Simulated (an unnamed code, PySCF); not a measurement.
Smallest direct gap on the k points sampled of diamond-structure Si at several levels of theory

No measured value is used here.

```tsv
level (code)	value (eV)
LDA (unnamed code)	2.53
PBE (unnamed code)	2.56
RPBE (unnamed code)	2.57
r²SCAN (unnamed code)	2.74
B3LYP (VWN-RPA form) (unnamed code)	…
PBE0 (unnamed code)	3.96
Hartree–Fock (unnamed code)	…
evGW@PBE (PySCF)	…
G0W0@Hartree–Fock (PySCF)	4.88 ± 0.07
G0W0@PBEsol (unnamed code)	3.23
G0W0@r²SCAN (unnamed code)	3.38
QSGW@PBE (PySCF)	…
```

Task: Some entries are withheld; supply them.

Result: 
- B3LYP (VWN-RPA form) (unnamed code), value (eV): 3.83
- Hartree–Fock (unnamed code), value (eV): 9.04
- evGW@PBE (PySCF), value (eV): 3.48 ± 0.05
- QSGW@PBE (PySCF), value (eV): 3.59 ± 0.04

At these levels the smallest gap is indirect and lower: LDA 0.47, PBE 0.57, RPBE 0.63, r²SCAN 0.76, B3LYP (VWN-RPA form) 1.77, PBE0 1.76, Hartree–Fock 6.34, evGW@PBE 1.41, G0W0@Hartree–Fock 2.48, G0W0@PBEsol 1.13, G0W0@r²SCAN 1.29, QSGW@PBE 1.46 eV. Computed values are for a static lattice.  A ± on a computed value is a rough bar: the spread of its extrapolation, a floor set from checks against published values, or a statistical error. Values are at the measured cell. Cutoffs and k meshes differ between the levels. The unnamed code's density-functional and Hartree–Fock values are scalar-relativistic unless marked +SOC, with PAW data made under PBE.
